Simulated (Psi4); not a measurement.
**AlFH2O (SMILES [OH][AlH][F]): levels of theory compared**

We compute a comparison of 3 runs (PBE/6-311+G**, SCS(N)-MP2/pcseg-0, CEPA(0)/6-31+G**) of AlFH2O. 

The calculation is run with Psi4 1.11.

## Step 1: The system as given

AlFH2O has 5 atoms, charge 0, and is taken as a singlet. SMILES: `[OH][AlH][F]`. Geometry: a GFN2-xTB relaxation, a rough one for these elements and not checked as a minimum.

Bond lengths: O1–Al2 1.635 Å, Al2–F3 1.650 Å, O1–H4 0.946 Å, Al2–H5 1.492 Å. Angles: O1–Al2–F3 123.4°, O1–Al2–H5 119.8°, F3–Al2–H5 116.9°, Al2–O1–H4 177.6°.

## Step 2: Energy and forces at PBE/6-311+G(d,p) (run 1)

alfh2o.xyz

```xyz
5
AlFH2O
O     -1.021720     0.325810    -0.327270
Al     0.472970    -0.139110     0.144100
F      0.778780    -1.566900     0.912060
H     -1.871140     0.628670    -0.614330
H      1.641100     0.751530    -0.114560
```

run.py

```python
import psi4

psi4.set_memory(1600000000)
psi4.set_num_threads(1)
psi4.set_output_file('run.log', False)

with open('alfh2o.xyz') as f:
    atoms = ''.join(f.readlines()[2:])
m = psi4.geometry('0 1\n' + atoms + 'symmetry c1\nno_reorient\nno_com')

psi4.set_options({
    'basis': '6-311+G**',
    'puream': True,
    'e_convergence': 1e-09,
    'd_convergence': 1e-08,
    'scf_type': 'pk',
    'dft_radial_points': 99,
    'dft_spherical_points': 590,
})

e_tot, wfn = psi4.gradient("PBE", return_wfn=True)
psi4.oeprop(wfn, "WIBERG_LOWDIN_INDICES", "DIPOLE", "MULLIKEN_CHARGES")
print('gradient / Eh bohr^-1')
print(e_tot.np.round(6))
print(f'energy = {wfn.energy():.10f} Eh')
```

The run is started by

```
$ python run.py
```

run.log:

```text
INFO     [psi4.driver.driver:647] Return gradient(): -418.56065841158147
INFO     [psi4.driver.driver:648] [[ 0.01736003 -0.00415971  0.00488966]
 [-0.00361041  0.00047468 -0.00090449]
 [-0.00193907  0.02056508 -0.01061224]
 [ 0.00938096 -0.00181061  0.00241504]
 [-0.02122155 -0.01503497  0.00418891]]

    h
    h
    h

    -----------------------------------------------------------------------

[... 163 lines left out ...]
                        Total Energy        Delta E     RMS |[F,P]|
[... 5 lines left out ...]
   @RKS iter   4:  -418.53495491819479    1.38026e-03   3.31547e-03 DIIS/ADIIS
[... 4 lines left out ...]
   @RKS iter   9:  -418.56065840868064   -5.78119e-08   9.56095e-07 DIIS
[... 31 lines left out ...]
    Final Occupation by Irrep:
[... 12 lines left out ...]
    DFT Exchange-Correlation Energy =     -38.2656067552061572
[... 18 lines left out ...]
 Dipole Y            :         23.1444471          -22.5328109            0.6116363
[... 117 lines left out ...]
 Dipole Z            :        -13.1213968           12.7269086           -0.3944882
[... 11 lines left out ...]
   Total alpha = 16.00000, Total beta = 16.00000, Total charge =  0.00000

  Wiberg Bond Indices using Orthogonal Lowdin Orbitals:

  Irrep: 1 Size: 5 x 5

                 1                   2                   3                   4                   5

    1     0.00000000000000     1.37914571566416     0.07075689553869     1.13873289960773     0.07013569778230
    2     1.37914571566416     0.00000000000000     1.22150111735933     0.06145430969850     0.87503021087196
    3     0.07075689553869     1.22150111735933     0.00000000000000     0.00385072524484     0.05834486439188
    4     1.13873289960773     0.06145430969850     0.00385072524484     0.00000000000000     0.00852493912952
    5     0.07013569778230     0.87503021087196     0.05834486439188     0.00852493912952     0.00000000000000

  Atomic Valences:

 #  #
 Irrep: 1
      1:    2.658771208592884
      2:    3.537131353593955
      3:    1.354453602534737
      4:    1.212562873680585
      5:    1.012035712175660
```

The script printed:

```text
gradient / Eh bohr^-1
[[ 0.01736  -0.00416   0.00489 ]
 [-0.00361   0.000475 -0.000904]
 [-0.001939  0.020565 -0.010612]
 [ 0.009381 -0.001811  0.002415]
 [-0.021222 -0.015035  0.004189]]
energy = -418.5606584116 Eh
```

Run time: 18 s. Hardware: 1 thread of Intel Xeon Platinum 8488C (Sapphire Rapids), shared host; peak memory 0.85 GiB.

## Step 3: The energy at SCS(N)-MP2/pcseg-0 (sfX2C, density fitting) (run 2)

job.inp

```
memory 1600 MB

molecule molecule1 {
  0 1
  O     -1.021720     0.325810    -0.327270
  Al     0.472970    -0.139110     0.144100
  F      0.778780    -1.566900     0.912060
  H     -1.871140     0.628670    -0.614330
  H      1.641100     0.751530    -0.114560
  units angstrom
  symmetry c1
}

set {
  basis        pcseg-0
  scf_type     df
  relativistic x2c
}

e_tot, wfn = energy("scs(n)-mp2", return_wfn=True)
```

The run is started by

```
$ psi4 -i job.inp -o job.out -n 1
```

job.out:

```text
Psi4 1.11 release

Relativistic analytic gradients are not implemented yet, re-routing to finite differences.

   => Loading Basis Set <=

    Name: PCSEG-0
    Role: ORBITAL
    Keyword: BASIS

         ---------------------------------------------------------
                                   SCF
                              RHF Reference
                        1 Threads,   1525 MiB Core
         ---------------------------------------------------------

  ==> Geometry <==

    Molecular point group: c1
    Full point group: C1

    Geometry (in Angstrom), charge = 0, multiplicity = 1:

[... 118 lines left out ...]
   @DF-RHF iter SAD:  -416.08575420745365   -4.16086e+02   0.00000e+00
[... 5 lines left out ...]
   @DF-RHF iter   6:  -417.22453677357362   -1.48610e-06   7.35686e-06 DIIS
[... 30 lines left out ...]
    Final Occupation by Irrep:
[... 27 lines left out ...]
 Dipole X            :          0.7454714           -1.3954114           -0.6499400
[... 80 lines left out ...]
  E_CONVERGENCE                 => 1e-06           !
[... 69 lines left out ...]
  R_CONVERGENCE                 => (empty)
[... 57 lines left out ...]
	MP2 Total Energy (a.u.)            :  -417.52218499680384
[... 2 lines left out ...]
	total time  =          0 seconds =       0.00 minutes

    Psi4 run time: 0:00:01.57
```

Run time: 3.3 s. Hardware: 1 thread of Intel Xeon Platinum 8488C (Sapphire Rapids), shared host; peak memory 0.19 GiB.

## Step 4: A single-point energy at CEPA(0)/6-31+G(d,p) (Cholesky decomposition, Cartesian functions) (run 3)

calc.inp

```
memory 1.6 GB

molecule {
  0 1
  O     -1.021720     0.325810    -0.327270
  Al     0.472970    -0.139110     0.144100
  F      0.778780    -1.566900     0.912060
  H     -1.871140     0.628670    -0.614330
  H      1.641100     0.751530    -0.114560
  symmetry c1
}

set globals {
  basis 6-31+G**
  scf_type cd
  freeze_core true
}

result, w = energy("cepa(0)", return_wfn=True)
```

The run is started by

```
$ psi4 -n 1 calc.inp calc.out
```

calc.out:

```text
Psi4 1.11 release

   => Loading Basis Set <=

    Name: 6-31+G**
    Role: ORBITAL
    Keyword: BASIS

         ---------------------------------------------------------
                                   SCF
                              RHF Reference
                        1 Threads,   1525 MiB Core
         ---------------------------------------------------------

  ==> Geometry <==

    Molecular point group: c1
    Full point group: C1

    Geometry (in Angstrom), charge = 0, multiplicity = 1:

[... 78 lines left out ...]
   @RHF iter   2:  -417.44651128630863   -7.80782e-02   6.02314e-03 DIIS/ADIIS
[... 4 lines left out ...]
   @RHF iter   7:  -417.50608418470063   -1.93464e-07   1.30534e-06 DIIS
[... 4 lines left out ...]
  Energy and wave function converged.
[... 36 lines left out ...]
    Two-Electron Energy =                 264.4969695359257571
[... 38 lines left out ...]
 OEINTS: Overlap, kinetic, potential, dipole, and quadrupole integrals
[... 94 lines left out ...]
  CEPA(0) variational energy:      -0.447570662602
[... 5 lines left out ...]
      * SCS-MP2 total energy:                 -417.923529808221
[... 1 line left out ...]
        OS MP2 correlation energy:              -0.316645258435
        SS MP2 correlation energy:              -0.112413896881
        MP2 correlation energy:                 -0.429059155315
      * MP2 total energy:                     -417.935143354455

        OS CEPA(0) correlation energy:          -0.349090114733
        SS CEPA(0) correlation energy:          -0.098480547841
        CEPA(0) correlation energy:             -0.447570662602
      * CEPA(0) total energy:                 -417.953654861742

  Total time for CEPA(0) iterations:       1.16 s (user)
                                        0.70 s (system)
                                           2 s (total)

  Time per iteration:                   0.07 s (user)
                                        0.04 s (system)
                                        0.12 s (total)

	total time  =          2 seconds =       0.03 minutes

    Psi4 run time: 0:00:07.40
```

It took 9.3 s on 1 thread of Intel Xeon Platinum 8488C (Sapphire Rapids), shared host; peak memory 0.37 GiB.

## Step 5: The series

```csv
run,level,task,integrals,integral approximation,energy (Eh),HOMO energy (eV),LUMO energy (eV),HOMO–LUMO gap (eV),wall time
1,PBE/6-311+G**,gradient,pk,none,-418.560658,-7.72,-1.20,6.53,18 s
2,"SCS(N)-MP2/pcseg-0 (sfX2C, density fitting)",energy,df,program's default,-417.359154,-12.85,2.89,15.75,3.3 s
3,"CEPA(0)/6-31+G** (Cholesky decomposition, Cartesian functions)",energy,cd,Cholesky,-417.953655,-13.02,1.35,14.37,9.3 s
```

## Step 6: What came out

| quantity | value |
| --- | --- |
| run 3: total energy | -417.95365 Eh |
| run 3: HOMO energy (Hartree–Fock orbitals) | -13.02 eV |
| run 3: LUMO energy (Hartree–Fock orbitals) | 1.35 eV |
| run 3: HOMO–LUMO gap (Hartree–Fock orbitals) | 14.37 eV |
| run 3: correlation energy (7 core orbitals frozen) | -447.6 mEh |

**Reading.** All runs together took 30 s, the longest 18 s.
